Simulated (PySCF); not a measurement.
Gas-phase reaction: 3 CH3COOH + 2 CH3OH = 4 O2 + 2 C4H10 (isobutane)

Computed with PySCF and rigid-rotor harmonic-oscillator thermochemistry at 1 bar. Table values come from the NASA 1993 polynomials. † marks an energy on the PBE0/def2-TZVP geometry and frequencies; other levels use their own. MP2 freezes the core. 6-31G* has spherical d functions here. Open shells (unrestricted): O2 (multiplicity 3); the rest are closed-shell singlets. B3LYP is the form with VWN-RPA correlation. MP2 isn't extrapolated to the basis-set limit; its ΔH°(298 K) is 1339.9 kJ in def2-SVP and 1450.8 kJ in def2-TZVPP. The harmonic model lacks anharmonicity and excited electronic states, which grow with temperature; levels with a mode under 35 cm⁻¹ are left out. Internal rotation in CH3COOH, CH3OH, C4H10 (isobutane) is treated as a harmonic vibration of one conformer, which makes the entropy rough.

```json
[
 {"level": "table", "ΔH°(298 K), kJ": "1428.6", "minus table": "-", "ΔG°(1400 K), kJ": "1294.4"},
 {"level": "B3LYP/6-31G*", "ΔH°(298 K), kJ": "1236.8", "minus table": "-191.8", "ΔG°(1400 K), kJ": "1140.4"},
 {"level": "HF/def2-TZVP†", "ΔH°(298 K), kJ": "1190.6", "minus table": "-238.0", "ΔG°(1400 K), kJ": "1095.9"},
 {"level": "MP2/def2-SVP†", "ΔH°(298 K), kJ": "1339.9", "minus table": "-88.7", "ΔG°(1400 K), kJ": "1245.3"},
 {"level": "PBE/def2-TZVP†", "ΔH°(298 K), kJ": "1298.2", "minus table": "-130.4", "ΔG°(1400 K), kJ": "1203.6"},
 {"level": "PBE0/def2-SVP†", "ΔH°(298 K), kJ": "1303.0", "minus table": "-125.6", "ΔG°(1400 K), kJ": "1208.4"},
 {"level": "PBE0/def2-TZVP", "ΔH°(298 K), kJ": "1313.7", "minus table": "-114.9", "ΔG°(1400 K), kJ": "1219.0"},
 {"level": "ωB97X-V/def2-TZVP†", "ΔH°(298 K), kJ": "1307.2", "minus table": "-121.4", "ΔG°(1400 K), kJ": "1212.5"}
]
```
